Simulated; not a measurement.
Harmonic frequencies (cm⁻¹) at PBE0-D4/def2-TZVP from the program: 480, 532, 780, 848, 864, 994, 1056, 1169, 1586, 1970, 3207, 3240.

(1) Which molecule is it?
A. `O=c1cc1`
B. `C#CC=O`
C. `C=C=C=O`
D. `C1=COC=1`

## Answers

(1) A.

Wall times of runs on species here: PBE0-D4/def2-TZVP vibrational analysis (4 runs), 19 to 69 s each. They ran on 2 to 4 threads of various AMD EPYC, Arm Neoverse and Intel Xeon processors. Shared hosts; development build.
